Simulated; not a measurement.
A run for the program: R-CCSD(T)/cc-pV(D+d)Z on Si2H6 (SMILES [SiH3][SiH3]), a point of a torsion scan. Files ending in .json are basis or fitting sets from the Basis Set Exchange.

Input:
```yaml
crystal:
  periodic: [false, false, false]
  atoms:
    - {symbol: Si, position_ang: [-1.14932599, 0.09233027, -0.01040869]}
    - {symbol: Si, position_ang: [1.15002942, -0.08386460, -0.01939765]}
    - {symbol: H, position_ang: [-1.77938579, -0.71833838, -1.05674816]}
    - {symbol: H, position_ang: [-1.60952177, 1.46744489, -0.22574153]}
    - {symbol: H, position_ang: [-1.74225518, -0.34372734, 1.25736002]}
    - {symbol: H, position_ang: [1.64180378, -0.98031500, -1.06994245]}
    - {symbol: H, position_ang: [1.67920724, -0.60536943, 1.24431166]}
    - {symbol: H, position_ang: [1.81189845, 1.20558829, -0.23890512]}
basis:
  gaussian:
    orbitals: cc-pV_D+d_Z.json
magnetization: {spin_polarized: false}
correlation: {method: ccsd_t, electrons: outside_noble_gas}
scf: {lower_state_search: off}
```

Problem. What total energy does the run end on?

Solution. -581.6191 hartree (reference determinant -581.3468, T1 diagnostic 0.012).
